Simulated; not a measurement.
Chalcopyrite AgGaSe2, treated with PBEsol (PAW).

Run with plane-wave cutoff 520 eV, 8×8×8 k mesh, Fermi–Dirac smearing 0.01 eV, no spin polarisation, scalar-relativistic PAW data made under PBE.

Computed points:

```json
[
 {"V (Å³/atom)": "23.319", "E − E_lowest (meV/atom)": "7.90"},
 {"V (Å³/atom)": "23.805", "E − E_lowest (meV/atom)": "1.90"},
 {"V (Å³/atom)": "24.291", "E − E_lowest (meV/atom)": "0.00"},
 {"V (Å³/atom)": "24.777", "E − E_lowest (meV/atom)": "1.77"},
 {"V (Å³/atom)": "25.263", "E − E_lowest (meV/atom)": "6.80"}
]
```

**Question.** What bulk modulus B0 and pressure derivative B′ does a third-order Birch–Murnaghan fit give?

**Answer.** V0 = 24.290 Å³/atom, B0 = 60.3 GPa, B′ = 4.8 (fit to the energies at full precision).

Shape and atoms are relaxed at each volume.

It cost about 40 core-minutes (a rough figure) of CPU time.
